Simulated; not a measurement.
C4H6F2 (`FC1(F)CCC1`) at its PBE0-D4/def2-TZVP geometry, where that method's forces vanish. The species carries charge 0 and has multiplicity 1.

```xyz
12

F    -2.0553   -0.7996    0.1123
C    -0.9979   -0.0197   -0.2075
F    -1.4756    0.9658   -1.0145
C    -0.1638    0.5319    0.9422
C     1.0937    0.1871    0.1098
C     0.2236   -0.7092   -0.8028
H    -0.3445    1.5734    1.2046
H    -0.2666   -0.0987    1.8257
H     1.9071   -0.3048    0.6402
H     1.4870    1.0544   -0.4197
H     0.3408   -0.6219   -1.8821
H     0.2516   -1.7586   -0.5082
```

(1) What forces (eV/Å) does r2SCAN-D4/def2-TZVPP give on these atoms? (Best estimate.)

Results:

(1) The program gave:
```
F1  -0.316 -0.220  0.086
C2   0.267 -0.052  0.096
F3  -0.126  0.286 -0.231
C4  -0.065  0.105  0.234
C5   0.229  0.075 -0.002
C6   0.027 -0.190 -0.181
H7  -0.001 -0.003  0.007
H8   0.001  0.000 -0.008
H9  -0.005  0.004 -0.004
H10 -0.011 -0.006  0.002
H11  0.000 -0.007  0.000
H12 -0.001  0.007  0.002
```

Wall-clock times of runs on this molecule (12 atoms): PBE0-D4/def2-TZVPP single point, 2.7 s; r2SCAN-D4/def2-TZVPP single point, 4.5 s; PBE0-D4/def2-TZVP relaxation, 15 s; PBE0-D4/def2-TZVP vibrational analysis, 2.9 min. They ran on 4 threads (processor not recorded). The program was a development build.
